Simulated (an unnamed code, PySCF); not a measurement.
Molecule: CH₃ (charge 0, doublet). 
Structure (B3LYP-D3(BJ)/def2-TZVP (unnamed code) minimum search):
```xyz
4

C      0.0000     0.0000     0.0000
H      1.0788     0.0082     0.0171
H     -0.5460     0.9298    -0.0391
H     -0.5328    -0.9380     0.0220
```
Charge 0, spin multiplicity 2.


Wanted: enthalpy of formation at 298 K (from the atomisation energy, B3LYP-D3(BJ)/def2-TZVP harmonic zero-point and thermal terms from PySCF, and the atoms' enthalpies of formation in the G2/97 table; no spin-orbit terms, and no core term in the frozen-core levels), in kcal/mol. Correlated levels leave the core frozen unless marked. UHF or UKS for open shells. Spin-orbit coupling is left out. No relativistic terms. The coupled-cluster limit lacks core correlation, which all-electron functionals hold. Basis-set limits of correlation are two-point, X^-3; Hartree-Fock from the larger set.

```csv
level,program,enthalpy of formation at 298 K (kcal/mol)
HF/6-31G,unnamed code,108.0
HF/aug-cc-pVTZ,unnamed code,100.1
MP2/aug-cc-pVDZ,unnamed code,54.9
SCS-MP2/6-31G,unnamed code,73.4
CCSD(T)/6-31G*,unnamed code,64.4
CCSD(T)/def2-QZVPPD,unnamed code,37.6
"CCSD(T)/CBS(aug-cc-pVTZ,aug-cc-pVQZ)",unnamed code,35.7
```
